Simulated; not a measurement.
A nudged elastic band was laid between two geometries of AlH$_{5}$O (7 atoms, charge 0, multiplicity 1).

All numbers below come from an electronic-structure code, RKS revPBE-D4/def2-SVP.

```json
{
  "movable images": "5",
  "climbing image": "yes",
  "spring": "5.0 eV/Å²",
  "optimiser": "quadratic models (default)",
  "start path": "through a guess of the saddle point",
  "force threshold": "0.05 eV/Å",
  "iteration limit": "60",
  "end points": "relaxed"
}
```

Image 0:

```xyz
7
Properties=species:S:1:pos:R:3
Al 0.046 0.054 0.091
H -0.065 0.641 1.594
H 1.419 0.269 -0.716
H -1.326 -0.096 -0.754
O 0.135 -1.941 0.664
H -0.648 -2.426 0.338
H 0.110 -2.025 1.638
```

Image 6:

```xyz
7
Properties=species:S:1:pos:R:3
Al 0.040 -0.543 -0.336
H -0.028 0.237 2.083
H 1.430 0.210 -0.520
H -1.393 0.139 -0.553
O 0.161 -2.240 0.001
H -0.625 -2.805 0.081
H 0.086 -0.523 2.098
```

(1) What changes between the two ends?

(2) What energy profile does the band end with?

(3) What is the geometry of the highest image?

(4) What are the harmonic wavenumbers there?

Results:

(1) Bonds broken: Al1–H2, O5–H7. Bonds formed: H2–H7. AlH5O becomes AlH3O + H2.

(2) The run converged. The highest image is number 3 of 0 to 6, 11.7 kcal/mol above the first end and 18.3 kcal/mol above the last; the last end lies 6.6 kcal/mol below the first. A vibrational analysis at the climbing image gives one clearly imaginary mode, 1045i cm⁻¹: a first-order saddle point. The orbitals stay closed-shell, which can raise the energy where a bond breaks towards radicals; this wasn't checked here.

```tsv
image	path coordinate (Å)	energy (kcal/mol)	Al1–H2 (Å)	O5–H7 (Å)	H2–H7 (Å)
0	0.00	0.0	1.62	0.98	2.67
1	0.44	1.1	1.63	0.98	2.13
2	0.88	4.6	1.67	1.01	1.58
3	1.32	11.7	1.80	1.26	1.07
4	1.80	0.6	2.08	1.78	0.81
5	2.28	-5.7	2.40	2.28	0.77
6	2.76	-6.6	2.54	2.71	0.77
```

(3) 
```xyz
7
Properties=species:S:1:pos:R:3
Al 0.049 -0.203 -0.088
H -0.015 -0.100 1.708
H 1.442 0.355 -0.622
H -1.390 0.134 -0.699
O 0.172 -1.998 0.568
H -0.614 -2.575 0.511
H 0.027 -1.139 1.476
```

(4) 1045i, 418, 435, 561, 580, 723, 744, 785, 961, 1358, 1667, 1832, 1883, 1911, 3715 cm⁻¹.

The run took 22 s on 1 thread of AMD EPYC 9R45 96-Core Processor (Zen 5) (shared host), peak memory 0.12 GiB.
